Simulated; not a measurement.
**CH3AlS: molecular dynamics**

Purpose: to follow the molecule's vibrations and see whether its bonds hold. The start is relaxed first. Runs: 100 steps of 0.5 fs at constant energy, with velocities drawn for 300 K; 100 steps of 0.5 fs at constant energy, with velocities drawn for 300 K; 100 steps of 0.5 fs under a Nosé-Hoover thermostat at 300 K. SMILES of the start: [CH2]1[AlH][S]1.

All numbers below are computed with an electronic-structure code (RKS PBE0-D4/def2-SVP).

## Step 1: Starting point

Bond lengths: C1–Al2 1.936 Å, C1–S3 1.731 Å, Al2–S3 2.312 Å, C1–H4 1.081 Å, C1–H5 1.118 Å, Al2–H6 1.614 Å. Angles: C1–Al2–S3 47.1°, C1–Al2–H6 136.7°, S3–Al2–H6 149.5°, Al2–C1–S3 78.0°, Al2–C1–H4 114.7°, Al2–C1–H5 116.9°, S3–C1–H4 113.9°, S3–C1–H5 117.7°, H4–C1–H5 111.9°, C1–S3–Al2 55.0°.

Coordinates:

```xyz
6

C    -0.1832   -0.3005   -0.6752
Al   -0.0037    0.3947    1.1228
S     0.4839   -1.6550    0.1705
H    -1.2028   -0.4475   -1.0024
H     0.4441    0.1784   -1.4676
H     0.5038    1.7659    1.8058
```

## Step 2: Preparing the start

input.yaml reads:

```yaml
crystal:
  periodic: [false, false, false]
  atoms:
    - { symbol: C, position_ang: [-0.1832, -0.3005, -0.6752] }
    - { symbol: Al, position_ang: [-0.0037, 0.3947, 1.1228] }
    - { symbol: S, position_ang: [0.4839, -1.655, 0.1705] }
    - { symbol: H, position_ang: [-1.2028, -0.4475, -1.0024] }
    - { symbol: H, position_ang: [0.4441, 0.1784, -1.4676] }
    - { symbol: H, position_ang: [0.5038, 1.7659, 1.8058] }
basis:
  gaussian: { orbitals: def2-SVP }
hamiltonian:
  xc: pbe0
  dispersion: d4
relax:
  f_tol: 0.02
  max_steps: 40
scf:
  lower_state_search: "off"
```

Run with:

```bash
$ dft run input.yaml --threads 1 --pin off --max-ram 2048MiB --backend cpu --events-out ev --progress --plain --runs-dir out
```

Output, cut to the lines that bear on the results:

```text
Warning: RAYON_NUM_THREADS=1 ignored (pool sized by the plan → 1); use --threads N
[...]
Functional definition: PBE0
[...]
671 factors; integrals over basis functions are off by at most 3.6e-4 eV
[...]
mean field -18502.48644361 eV, -679.9538353671 hartree, gradient 3.9e-6 eV, S^2 0.000000; 0 other end points of the search recorded, 0 dependent functions left out
[...]
reference -18502.48646867 eV, -679.9538362877 hartree; 19, 19 occupied and 46, 46 virtual orbitals, 671 factors
relax step   1: F+E_penalty+E_count = -18502.58174270 eV  Δ(F+E_penalty+E_count) = +0.000e0 eV  max|allowed force component| = 2.985e0 eV/Å  Δτ_max = 0.0000 Å  (15 SCF iters, accepted)
[...]
relax step   6: F+E_penalty+E_count = -18503.42807282 eV  Δ(F+E_penalty+E_count) = +6.050e-5 eV  max|allowed force component| = 5.769e-2 eV/Å  Δτ_max = 0.0170 Å  (20 SCF iters, rejected (line search))
[...]
relax step   7: F+E_penalty+E_count = -18503.42866476 eV  Δ(F+E_penalty+E_count) = -5.314e-4 eV  max|allowed force component| = 5.645e-3 eV/Å  Δτ_max = 0.0074 Å  (14 SCF iters, accepted)
Total energy: -18503.42869020 eV, -679.9884622904 hartree
Atom 0 at    -0.231748    -0.188642    -0.765688 Å, force    -0.001278     0.002200    -0.003514 eV/Å
Atom 1 at     0.239108     0.507849     0.961904 Å, force    -0.000134    -0.004416    -0.002108 eV/Å
Atom 2 at     0.529210    -1.517793     0.385440 Å, force     0.002252    -0.000859     0.005645 eV/Å
Atom 3 at    -1.263344    -0.441667    -1.044247 Å, force     0.001520     0.002631     0.001376 eV/Å
Atom 4 at     0.387167    -0.029302    -1.658590 Å, force    -0.001551     0.000746    -0.000585 eV/Å
Atom 5 at     0.381707     1.605555     2.075081 Å, force    -0.000809    -0.000302    -0.000814 eV/Å
Dipole moment:    -0.084472     0.473210     0.090168 e Å
Checks for a lower state left out: stability, starts, cluster_reference, orbital_swaps, neighbouring_geometries, increment
```

Run time: 7.9 s. Hardware: 1 thread of Intel Xeon Platinum 8488C (Sapphire Rapids), shared host; peak memory 0.14 GiB.

Step by step:

| step | energy from step 1 (eV) | largest force component (eV/Å) |
| --- | --- | --- |
| 1 | 0.0000 | 2.9848 |
| 2 | -0.6447 | 1.6670 |
| 3 | -0.8210 | 0.6579 |
| 4 | -0.8390 | 0.2811 |
| 5 | -0.8464 | 0.1045 |
| 6x | -0.8463 | 0.0577 |
| 7 | -0.8469 | 0.0056 |

Step 1 is the start. 1 step was tried and not accepted (marked x).

After: Bond lengths: C1–Al2 1.921 Å, C1–S3 1.916 Å, Al2–S3 2.126 Å, C1–H4 1.098 Å, C1–H5 1.098 Å, Al2–H6 1.570 Å. Angles: C1–Al2–S3 56.2°, C1–Al2–H6 156.0°, S3–Al2–H6 147.8°, Al2–C1–S3 67.3°, Al2–C1–H4 122.8°, Al2–C1–H5 122.7°, S3–C1–H4 111.4°, S3–C1–H5 111.4°, H4–C1–H5 110.9°, C1–S3–Al2 56.5°.

## Step 3: Run 1

100 steps of 0.5 fs at constant energy, with velocities drawn for 300 K, from the relaxed start.

input.yaml reads:

```yaml
crystal:
  periodic: [false, false, false]
  atoms:
    - { symbol: C, position_ang: [-0.231748, -0.188642, -0.765688] }
    - { symbol: Al, position_ang: [0.239108, 0.507849, 0.961904] }
    - { symbol: S, position_ang: [0.52921, -1.517793, 0.38544] }
    - { symbol: H, position_ang: [-1.263344, -0.441667, -1.044247] }
    - { symbol: H, position_ang: [0.387167, -0.029302, -1.65859] }
    - { symbol: H, position_ang: [0.381707, 1.605555, 2.075081] }
basis:
  gaussian: { orbitals: def2-SVP }
hamiltonian:
  xc: pbe0
  dispersion: d4
md:
  timestep: 0.5
  n_steps: 100
  ensemble: nve
  temperature: 300.0
  initial_velocities: maxwell_boltzmann
  seed: 898389
scf:
  lower_state_search: "off"
```

Run with:

```bash
$ dft run input.yaml --threads 1 --pin off --max-ram 2048MiB --backend cpu --events-out ev --progress --plain --runs-dir out
```

Output, cut to the lines that bear on the results:

```text
Warning: RAYON_NUM_THREADS=1 ignored (pool sized by the plan → 1); use --threads N
[...]
[... 1 set-up line as earlier in the session ...]
[...]
670 factors; integrals over basis functions are off by at most 4.3e-4 eV
[...]
mean field -18503.33328551 eV, -679.9849562327 hartree, gradient 4.2e-6 eV, S^2 0.000000; 0 other end points of the search recorded, 0 dependent functions left out
[...]
reference -18503.33331095 eV, -679.9849571677 hartree; 19, 19 occupied and 46, 46 virtual orbitals, 670 factors
md step     0: t =     0.00 fs  T =   300.0 K  F+E_penalty+E_count = -18503.42866330 eV  E_kin = 0.155112 eV  conserved = -18503.27355130 eV  (13 SCF iters)
[...]
md step    12: t =     6.00 fs  T =   188.7 K  F+E_penalty+E_count = -18503.37083425 eV  E_kin = 0.097558 eV  conserved = -18503.27327653 eV  (15 SCF iters)
[...]
md step    24: t =    12.00 fs  T =    47.4 K  F+E_penalty+E_count = -18503.29729439 eV  E_kin = 0.024513 eV  conserved = -18503.27278174 eV  (14 SCF iters)
[...]
md step    36: t =    18.00 fs  T =    96.3 K  F+E_penalty+E_count = -18503.32264490 eV  E_kin = 0.049796 eV  conserved = -18503.27284931 eV  (14 SCF iters)
[...]
md step    48: t =    24.00 fs  T =   164.9 K  F+E_penalty+E_count = -18503.35820684 eV  E_kin = 0.085251 eV  conserved = -18503.27295632 eV  (14 SCF iters)
md step    49: t =    24.50 fs  T =   182.0 K  F+E_penalty+E_count = -18503.36718552 eV  E_kin = 0.094094 eV  conserved = -18503.27309142 eV  (15 SCF iters)
```

## Step 4: More of the same log: dynamics from the start

The log, continued, cut to the lines that bear on the results:

```text
md step    50: t =    25.00 fs  T =   197.5 K  F+E_penalty+E_count = -18503.37535307 eV  E_kin = 0.102120 eV  conserved = -18503.27323344 eV  (15 SCF iters)
[...]
md step    62: t =    31.00 fs  T =   224.9 K  F+E_penalty+E_count = -18503.38963437 eV  E_kin = 0.116303 eV  conserved = -18503.27333131 eV  (15 SCF iters)
[...]
md step    74: t =    37.00 fs  T =   169.0 K  F+E_penalty+E_count = -18503.36052958 eV  E_kin = 0.087400 eV  conserved = -18503.27312935 eV  (14 SCF iters)
[...]
md step    86: t =    43.00 fs  T =   119.7 K  F+E_penalty+E_count = -18503.33494130 eV  E_kin = 0.061900 eV  conserved = -18503.27304093 eV  (15 SCF iters)
[...]
md step    98: t =    49.00 fs  T =   123.6 K  F+E_penalty+E_count = -18503.33682357 eV  E_kin = 0.063913 eV  conserved = -18503.27291038 eV  (14 SCF iters)
[...]
md step    99: t =    49.50 fs  T =   125.9 K  F+E_penalty+E_count = -18503.33798353 eV  E_kin = 0.065107 eV  conserved = -18503.27287693 eV  (14 SCF iters)
[...]
md step   100: t =    50.00 fs  T =   132.9 K  F+E_penalty+E_count = -18503.34163059 eV  E_kin = 0.068695 eV  conserved = -18503.27293606 eV  (14 SCF iters)
Total energy: -18503.34165612 eV, -679.9852638469 hartree
Atom 0 at    -0.256811    -0.137297    -0.778598 Å, force     1.666712    -0.161499    -0.402031 eV/Å
Atom 1 at     0.246449     0.471501     0.948413 Å, force    -0.187293     1.061095     0.355436 eV/Å
Atom 2 at     0.535452    -1.509989     0.405792 Å, force    -0.135606    -0.518527    -0.515765 eV/Å
Atom 3 at    -1.263182    -0.392522    -1.046439 Å, force    -0.840939    -0.313749    -0.262292 eV/Å
Atom 4 at     0.405705    -0.018983    -1.680402 Å, force    -0.602655    -0.064840     0.666608 eV/Å
Atom 5 at     0.266601     1.659029     1.966715 Å, force     0.099782    -0.002480     0.158044 eV/Å
Dipole moment:    -0.049519     0.408442     0.089114 e Å
Checks for a lower state left out: stability, starts, cluster_reference, orbital_swaps, neighbouring_geometries, increment
```

It took 90 s on 1 thread of Intel Xeon Platinum 8488C (Sapphire Rapids), shared host; peak memory 0.13 GiB.

## Step 5: What the atoms did

The trajectory, every 4 steps (energies from step 0):

| time (fs) | T (K) | potential energy change (meV/atom) | total energy change (meV/atom) |
| --- | --- | --- | --- |
| 0.0 | 300 | 0.0 | 0.00 |
| 2.0 | 212 | 7.7 | 0.12 |
| 4.0 | 175 | 10.9 | 0.11 |
| 6.0 | 189 | 9.6 | 0.05 |
| 8.0 | 135 | 14.3 | 0.12 |
| 10.0 | 121 | 15.5 | 0.05 |
| 12.0 | 47 | 21.9 | 0.13 |
| 14.0 | 66 | 20.3 | 0.11 |
| 16.0 | 144 | 13.5 | 0.02 |
| 18.0 | 96 | 17.7 | 0.12 |
| 20.0 | 103 | 17.0 | 0.09 |
| 22.0 | 134 | 14.4 | 0.08 |
| 24.0 | 165 | 11.7 | 0.10 |
| 26.0 | 208 | 8.0 | 0.03 |
| 28.0 | 144 | 13.6 | 0.13 |
| 30.0 | 175 | 10.8 | 0.10 |
| 32.0 | 243 | 5.0 | 0.03 |
| 34.0 | 206 | 8.2 | 0.11 |
| 36.0 | 192 | 9.3 | 0.06 |
| 38.0 | 138 | 14.1 | 0.11 |
| 40.0 | 150 | 13.0 | 0.09 |
| 42.0 | 171 | 11.2 | 0.02 |
| 44.0 | 68 | 20.1 | 0.15 |
| 46.0 | 89 | 18.3 | 0.08 |
| 48.0 | 127 | 15.0 | 0.07 |
| 50.0 | 133 | 14.5 | 0.10 |

time (fs), T (K) and a bar:
```
      0.0        300 ##############################
      2.0        212 ####################
      4.5        184 #################
      6.5        177 ################
      8.5        130 ###########
     11.0         90 ######
     13.0         33 
     15.0        117 #########
     17.5        112 #########
     19.5         92 #######
     21.5        131 ###########
     24.0        165 ###############
     26.0        208 ####################
     28.5        135 ###########
     30.5        202 ###################
     32.5        237 #######################
     35.0        199 ###################
     37.0        169 ###############
     39.0        127 ###########
     41.5        181 #################
     43.5         91 ######
     45.5         71 ####
     48.0        127 ###########
     50.0        133 ###########
```

## Step 6: Snapshots as a file

Positions (Å) and forces (eV/Å):

```xyz
6
time_fs=6.0 T=189 dE=0.0578
C    -0.215   -0.213   -0.752    0.414    0.343   -0.580
Al    0.230    0.527    0.968    0.250   -0.858   -0.585
S     0.528   -1.521    0.373   -0.062    0.029    0.505
H    -1.265   -0.386   -0.987   -0.260   -0.211   -0.163
H     0.398   -0.128   -1.676   -0.362    0.226    0.383
H     0.454    1.540    2.090    0.020    0.471    0.439
6
time_fs=12.5 T=34 dE=0.1382
C    -0.197   -0.232   -0.747   -1.770    0.330    0.221
Al    0.224    0.537    0.970    0.626   -0.108    0.476
S     0.526   -1.524    0.366    0.065    0.004    0.740
H    -1.292   -0.384   -0.966    0.853   -0.046    0.064
H     0.355   -0.143   -1.662    0.495    0.330   -0.784
H     0.523    1.584    2.198   -0.269   -0.509   -0.716
6
time_fs=19.0 T=85 dE=0.1119
C    -0.203   -0.234   -0.751    0.798    0.872   -0.613
Al    0.226    0.543    0.974    0.189   -1.396   -0.979
S     0.525   -1.527    0.368    0.179    0.225    0.547
H    -1.232   -0.436   -0.971   -0.968   -0.205   -0.288
H     0.358   -0.057   -1.708   -0.246   -0.107    0.747
H     0.507    1.504    2.113    0.048    0.611    0.586
6
time_fs=25.0 T=198 dE=0.0533
C    -0.214   -0.217   -0.764   -1.201    0.063    0.358
Al    0.231    0.534    0.970    0.140   -0.586   -0.118
S     0.527   -1.527    0.375    0.214    0.364    0.239
H    -1.266   -0.503   -1.025    0.668    0.361    0.060
H     0.365    0.019   -1.653    0.292   -0.107   -0.325
H     0.486    1.566    2.147   -0.113   -0.095   -0.214
6
time_fs=31.0 T=225 dE=0.0390
C    -0.241   -0.193   -0.771    0.475    0.149    0.208
Al    0.238    0.516    0.962   -0.027    0.128    0.383
S     0.530   -1.524    0.386    0.044    0.281   -0.041
H    -1.234   -0.501   -1.096   -0.281    0.073   -0.046
H     0.412    0.042   -1.627   -0.099   -0.183    0.029
H     0.436    1.619    2.138   -0.112   -0.447   -0.534
6
time_fs=37.5 T=153 dE=0.0767
C    -0.263   -0.165   -0.772    1.305   -0.018   -0.323
Al    0.245    0.496    0.957   -0.331   -0.477   -0.633
S     0.534   -1.517    0.396   -0.176   -0.046   -0.260
H    -1.236   -0.452   -1.161   -0.396   -0.123    0.085
H     0.452    0.007   -1.615   -0.514   -0.071    0.391
H     0.349    1.578    2.000    0.112    0.735    0.741
6
time_fs=44.0 T=68 dE=0.1207
C    -0.261   -0.143   -0.775   -0.973   -0.752    0.303
Al    0.248    0.474    0.948   -0.250    1.570    0.938
S     0.536   -1.510    0.404   -0.185   -0.515   -0.432
H    -1.286   -0.413   -1.155    0.773    0.116    0.526
H     0.414   -0.028   -1.596    0.577    0.211   -0.896
H     0.293    1.696    2.027    0.058   -0.629   -0.439
6
time_fs=50.0 T=133 dE=0.0870
C    -0.257   -0.137   -0.779    1.667   -0.162   -0.402
Al    0.246    0.471    0.948   -0.187    1.061    0.355
S     0.535   -1.510    0.406   -0.136   -0.518   -0.516
H    -1.263   -0.393   -1.046   -0.841   -0.314   -0.262
H     0.406   -0.019   -1.680   -0.603   -0.065    0.667
H     0.267    1.659    1.967    0.100   -0.003    0.158
```

Reading of run 1. The temperature starts at 300 K and averages 158 K in the second half, where it ranges from 57 to 243 K. About half is expected from a start at a minimum: kinetic energy passes into potential energy until both shares match. The total energy strays from its start by at most 0.16 meV/atom, 1.2 % of the mean kinetic energy, so a step of 0.5 fs is short enough over this time. No bond forms or breaks.

## Step 7: Run 2

100 steps of 0.5 fs at constant energy, with velocities drawn for 300 K, starting from the last frame of an earlier run, with new velocities.

input.yaml reads:

```yaml
crystal:
  periodic: [false, false, false]
  atoms:
    - { symbol: C, position_ang: [-0.256811, -0.137297, -0.778598] }
    - { symbol: Al, position_ang: [0.246449, 0.471501, 0.948413] }
    - { symbol: S, position_ang: [0.535452, -1.509989, 0.405792] }
    - { symbol: H, position_ang: [-1.263182, -0.392522, -1.046439] }
    - { symbol: H, position_ang: [0.405705, -0.018983, -1.680402] }
    - { symbol: H, position_ang: [0.266601, 1.659029, 1.966715] }
basis:
  gaussian: { orbitals: def2-SVP }
hamiltonian:
  xc: pbe0
  dispersion: d4
md:
  timestep: 0.5
  n_steps: 100
  ensemble: nve
  temperature: 300.0
  initial_velocities: maxwell_boltzmann
  seed: 190963
scf:
  lower_state_search: "off"
```

Run with:

```bash
$ dft run input.yaml --threads 1 --pin off --max-ram 2048MiB --backend cpu --events-out ev --progress --plain --runs-dir out
```

Output, cut to the lines that bear on the results:

```text
Warning: RAYON_NUM_THREADS=1 ignored (pool sized by the plan → 1); use --threads N
[...]
[... 1 set-up line as earlier in the session ...]
[...]
670 factors; integrals over basis functions are off by at most 3.8e-4 eV
[...]
mean field -18503.24597190 eV, -679.9817475168 hartree, gradient 3.2e-6 eV, S^2 0.000000; 0 other end points of the search recorded, 0 dependent functions left out
[...]
reference -18503.24599743 eV, -679.9817484550 hartree; 19, 19 occupied and 46, 46 virtual orbitals, 670 factors
md step     0: t =     0.00 fs  T =   300.0 K  F+E_penalty+E_count = -18503.34163731 eV  E_kin = 0.155112 eV  conserved = -18503.18652531 eV  (13 SCF iters)
[...]
md step    12: t =     6.00 fs  T =   237.4 K  F+E_penalty+E_count = -18503.30926543 eV  E_kin = 0.122744 eV  conserved = -18503.18652105 eV  (15 SCF iters)
[...]
md step    24: t =    12.00 fs  T =   233.5 K  F+E_penalty+E_count = -18503.30743104 eV  E_kin = 0.120754 eV  conserved = -18503.18667665 eV  (15 SCF iters)
[...]
md step    36: t =    18.00 fs  T =   256.5 K  F+E_penalty+E_count = -18503.31951304 eV  E_kin = 0.132625 eV  conserved = -18503.18688778 eV  (20 SCF iters)
[...]
md step    48: t =    24.00 fs  T =   237.1 K  F+E_penalty+E_count = -18503.30940434 eV  E_kin = 0.122608 eV  conserved = -18503.18679589 eV  (20 SCF iters)
md step    49: t =    24.50 fs  T =   231.3 K  F+E_penalty+E_count = -18503.30622250 eV  E_kin = 0.119604 eV  conserved = -18503.18661888 eV  (20 SCF iters)
```

## Step 8: More of the same log: dynamics from the last frame of an earlier run

The log, continued, cut to the lines that bear on the results:

```text
md step    50: t =    25.00 fs  T =   224.2 K  F+E_penalty+E_count = -18503.30239270 eV  E_kin = 0.115936 eV  conserved = -18503.18645630 eV  (15 SCF iters)
[...]
md step    62: t =    31.00 fs  T =   180.5 K  F+E_penalty+E_count = -18503.27955614 eV  E_kin = 0.093323 eV  conserved = -18503.18623290 eV  (14 SCF iters)
[...]
md step    74: t =    37.00 fs  T =   189.5 K  F+E_penalty+E_count = -18503.28431900 eV  E_kin = 0.097966 eV  conserved = -18503.18635333 eV  (14 SCF iters)
[...]
md step    86: t =    43.00 fs  T =   300.9 K  F+E_penalty+E_count = -18503.34237052 eV  E_kin = 0.155573 eV  conserved = -18503.18679756 eV  (15 SCF iters)
[...]
md step    98: t =    49.00 fs  T =   339.4 K  F+E_penalty+E_count = -18503.36250472 eV  E_kin = 0.175486 eV  conserved = -18503.18701887 eV  (21 SCF iters)
[...]
md step    99: t =    49.50 fs  T =   337.7 K  F+E_penalty+E_count = -18503.36160610 eV  E_kin = 0.174627 eV  conserved = -18503.18697916 eV  (21 SCF iters)
[...]
md step   100: t =    50.00 fs  T =   324.2 K  F+E_penalty+E_count = -18503.35446565 eV  E_kin = 0.167609 eV  conserved = -18503.18685702 eV  (21 SCF iters)
Total energy: -18503.35449119 eV, -679.9857355270 hartree
Atom 0 at    -0.248096    -0.174014    -0.786937 Å, force     0.478069    -0.052216    -0.610907 eV/Å
Atom 1 at     0.242840     0.479865     0.944044 Å, force    -0.091849     0.913399     0.473954 eV/Å
Atom 2 at     0.532013    -1.494367     0.407269 Å, force    -0.017497    -0.924564    -0.665948 eV/Å
Atom 3 at    -1.283826    -0.430121    -1.059226 Å, force     0.105995    -0.024446     0.070790 eV/Å
Atom 4 at     0.376282    -0.028187    -1.712394 Å, force    -0.439964    -0.122296     0.771702 eV/Å
Atom 5 at     0.418798     1.422592     2.180820 Å, force    -0.034754     0.210124    -0.039591 eV/Å
Dipole moment:    -0.087547     0.464324     0.041781 e Å
Checks for a lower state left out: stability, starts, cluster_reference, orbital_swaps, neighbouring_geometries, increment
```

It took 93 s on 1 thread of Intel Xeon Platinum 8488C (Sapphire Rapids), shared host; peak memory 0.12 GiB.

## Step 9: The trajectory

The trajectory, every 6 steps (energies from step 0):

| time (fs) | T (K) | potential energy change (meV/atom) | total energy change (meV/atom) |
| --- | --- | --- | --- |
| 0.0 | 300 | 0.0 | 0.00 |
| 3.0 | 281 | 1.6 | -0.03 |
| 6.0 | 237 | 5.4 | 0.00 |
| 9.0 | 259 | 3.5 | -0.02 |
| 12.0 | 234 | 5.7 | -0.03 |
| 15.0 | 212 | 7.6 | 0.03 |
| 18.0 | 257 | 3.7 | -0.06 |
| 21.0 | 156 | 12.4 | 0.06 |
| 24.0 | 237 | 5.4 | -0.05 |
| 27.0 | 234 | 5.6 | -0.03 |
| 30.0 | 180 | 10.4 | 0.03 |
| 33.0 | 267 | 2.8 | -0.07 |
| 36.0 | 190 | 9.5 | 0.05 |
| 39.0 | 232 | 5.8 | -0.03 |
| 42.0 | 260 | 3.5 | 0.02 |
| 45.0 | 287 | 1.1 | -0.03 |
| 48.0 | 307 | -0.6 | -0.04 |
| 50.0 | 324 | -2.1 | -0.06 |

time (fs), T (K) and a bar:
```
      0.0        300 #########################
      2.0        318 #############################
      4.5        219 ##########
      6.5        253 ################
      8.5        270 ####################
     11.0        225 ###########
     13.0        234 #############
     15.0        212 #########
     17.5        264 ###################
     19.5        191 ####
     21.5        167 
     24.0        237 #############
     26.0        222 ##########
     28.5        222 ###########
     30.5        175 #
     32.5        245 ###############
     35.0        232 ############
     37.0        189 ####
     39.0        232 ############
     41.5        244 ###############
     43.5        315 ############################
     45.5        265 ###################
     48.0        307 ###########################
     50.0        324 ##############################
```

(Continued in part 2 of 2.)
